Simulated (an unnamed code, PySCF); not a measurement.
Bonds to the group Y in Y-Te(OH). All species are isolated molecules in the gas phase. Each species was relaxed from one start; no search for lower structures was made at this level. In the def2 sets, heavy atoms carry core potentials. Strings in code marks are SMILES.

Quantity: electronic energy of homolysis of the metal–ligand bond (relaxed doublet parts, no counterpoise, zero-point or spin–orbit term), in eV. HF references are unrestricted for open shells and restricted for singlets.

Level 1: frozen-core CCSD(T)/def2-TZVPP // B3LYP-D3(BJ)/def2-SVP (unnamed code)
Level 2: B3LYP-D3(BJ)/def2-TZVP // B3LYP-D3(BJ)/def2-SVP (unnamed code)
Level 3: B3LYP/6-31G* (LANL2DZ on Te) // B3LYP-D3(BJ)/def2-SVP (PySCF)
Level 4: HF/6-31G* (LANL2DZ on Te) // B3LYP-D3(BJ)/def2-SVP (PySCF)

| species | level 1 | level 2 | level 3 | level 4 |
|---|---|---|---|---|
| tert-butyl: `CC(C)(C)[Te]O` (C–C–Te–O torsion 58°, C–Te–O–H torsion 94°) | 2.44 | 2.18 | … | 1.01 |
| isopropyl: `CC([Te]O)C` (C–C–Te–O torsion -42°, C–Te–O–H torsion 94°) | 2.46 | 2.27 | 2.03 | 1.13 |
| methyl: `C[Te]O` (C–Te–O–H torsion 91°) | 2.56 | 2.48 | 2.35 | 1.35 |
| 2,2,2-trifluoroethyl: `FC(F)(C[Te]O)F` (H–O–Te–C torsion -81°, O–Te–C–C torsion 80°) | 2.62 | 2.48 | … | … |
| ethyl: `O[Te]CC` (C–C–Te–O torsion 48°, C–Te–O–H torsion 90°) | 2.52 | 2.38 | … | 1.26 |
| trifluoromethyl: `FC(F)(F)[Te]O` (H–O–Te–C torsion 85°) | 2.34 | 2.25 | 1.94 | … |
| n-butyl: `CCCC[Te]O` | 2.55 | 2.40 | 2.21 | 1.27 |
| but-3-enyl: `C=CCC[Te]O` | … | … | 2.21 | 1.26 |
| cyclopentyl: `O[Te]C1CCCC1` (H–O–Te–C torsion -89°, O–Te–C–C torsion 46°) | … | 2.19 | 1.93 | … |

Task: What belongs in the gaps?

Result: 
- tert-butyl: `CC(C)(C)[Te]O` (C–C–Te–O torsion 58°, C–Te–O–H torsion 94°), level 3: 1.87
- 2,2,2-trifluoroethyl: `FC(F)(C[Te]O)F` (H–O–Te–C torsion -81°, O–Te–C–C torsion 80°), level 3: 2.27
- 2,2,2-trifluoroethyl: `FC(F)(C[Te]O)F` (H–O–Te–C torsion -81°, O–Te–C–C torsion 80°), level 4: 1.29
- ethyl: `O[Te]CC` (C–C–Te–O torsion 48°, C–Te–O–H torsion 90°), level 3: 2.20
- trifluoromethyl: `FC(F)(F)[Te]O` (H–O–Te–C torsion 85°), level 4: 0.90
- but-3-enyl: `C=CCC[Te]O`, level 1: 2.55
- but-3-enyl: `C=CCC[Te]O`, level 2: 2.40
- cyclopentyl: `O[Te]C1CCCC1` (H–O–Te–C torsion -89°, O–Te–C–C torsion 46°), level 1: 2.40
- cyclopentyl: `O[Te]C1CCCC1` (H–O–Te–C torsion -89°, O–Te–C–C torsion 46°), level 4: 1.05
